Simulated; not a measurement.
The molecule N2, closed-shell singlet (the spin of the measured ground state).

D_e counts from the fitted minimum to each atom's lowest state at the same level, without counterpoise. The singlet is restricted.

Cores are frozen in the correlated methods. CBS(a, b) extrapolates the correlation energy as X⁻³ and adds the Hartree–Fock energy of set b.

Codes used: the program with Gaussian orbitals.

PBE/def2-TZVPP gives 243.29 kcal/mol for the bond energy D_e.

**Question.** Where do these levels fall relative to PBE: r2SCAN/def2-TZVPP, PBE0/def2-TZVPP, wB97M-V/def2-TZVPP, B2PLYP/def2-TZVPP, CCSD(T)/CBS(aug-cc-pVQZ, aug-cc-pV5Z).

**Answer.** r2SCAN/def2-TZVPP -23.60; PBE0/def2-TZVPP -18.23; wB97M-V/def2-TZVPP -13.16; B2PLYP/def2-TZVPP -14.57; CCSD(T)/CBS(aug-cc-pVQZ, aug-cc-pV5Z) -16.17 kcal/mol. 0 of 5 lie above PBE; the widest gap is to r2SCAN/def2-TZVPP. Against measured D0 [from 0 K enthalpies of formation in NIST CCCBDB] plus the zero-point energy at CCSD(T)/CBS(aug-cc-pVQZ, aug-cc-pV5Z); spin–orbit terms not removed, 228.42 kcal/mol, PBE is off by 14.88 kcal/mol.
